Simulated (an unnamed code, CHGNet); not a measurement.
**Tetradymite Sb₂Te₃: volume per atom by level of theory**

The table holds no measured value.

```csv
level (code),value (Å³/atom)
CHGNet 0.3.0,36.34
LDA (unnamed code),[?]
PBE (unnamed code),34.16
PBE-D3(BJ) (unnamed code),31.48
r²SCAN+rVV10 (unnamed code),[?]
PBE0-D4 (unnamed code),31.08
```

### Question
Complete the blanks.

### Answer

- LDA (unnamed code), value (Å³/atom): 30.72
- r²SCAN+rVV10 (unnamed code), value (Å³/atom): 32.80

CHGNet 0.3.0: the structure is the same as in PBE, but the layers lie further apart (c axis 34.12 Å, against 31.44 Å in PBE). LDA: LDA has no dispersion term either, though it tends to give short spacings of layers, chains or molecules. PBE: for a layered or molecular solid the relaxed cell lies over 5 % above the published volume, where the minimum can be shallow. PBE: the cell comes from a level without a dispersion term, which matters for the spacing of layers, chains or molecules. Cutoffs and k meshes differ between the levels. The unnamed code's density-functional and Hartree–Fock values are scalar-relativistic unless marked +SOC, with PAW data made under PBE.

Machine-learned potentials (CHGNet 0.3.0) are trained on DFT data: a solid inside that data is no test of them.
